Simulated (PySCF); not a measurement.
Calibrating a computed gas-phase acidity (ΔG)

Computed at ωB97X-D3(BJ)/ma-def2-TZVP // PBE0-D3(BJ)/ma-def2-SVP with PySCF (density fitting, grid level 2). Zero-point and thermal terms (298.15 K, 1 bar) come from unscaled PBE0-D3(BJ)/ma-def2-SVP harmonic frequencies, with soft modes damped to free rotors in the entropy.

```
                                    molecule  computed / kJ/mol  measured / kJ/mol
methanesulfonic acid, `CS(=O)(=O)O` (CH4O3S)               1315               1320
          1H-phosphole, `c1cc[pH]c1` (C4H5P)               1401               1385
                  ethanethiol, `CCS` (C2H6S)               1472                  ?
                            `CCCC=O` (C4H8O)               1512               1498
                     `CS(C)(=O)=O` (C2H6O2S)               1519               1500
      dimethyl sulfoxide, `CS(C)=O` (C2H6OS)               1558               1535
                          `C=C(C)OC` (C4H8O)               1617               1586
```

Task: Fit a straight line to the complete rows and predict the measured value of ethanethiol, `CCS` (C2H6S).

Result: measured = 133.5 + 0.8992·computed (6 points, rms 4 kJ/mol, correlation 0.999). At 1472 this gives 1457 kJ/mol; the measured value is 1460 kJ/mol, so the fit is off by 3.

Measured values: NIST Chemistry WebBook, evaluated or the median of agreeing entries.

2-methoxypropene: the gap is larger than usual, and may come from another state, site, conformer or species, from the functional or basis, or from an outlying measurement.

(ethanethiol) Hardware: 1 thread of Arm Neoverse N1, shared with other jobs. Command: `OMP_NUM_THREADS=1 python redox_run.py task.json out`. Structures, frequencies and single points: 6.9 min.
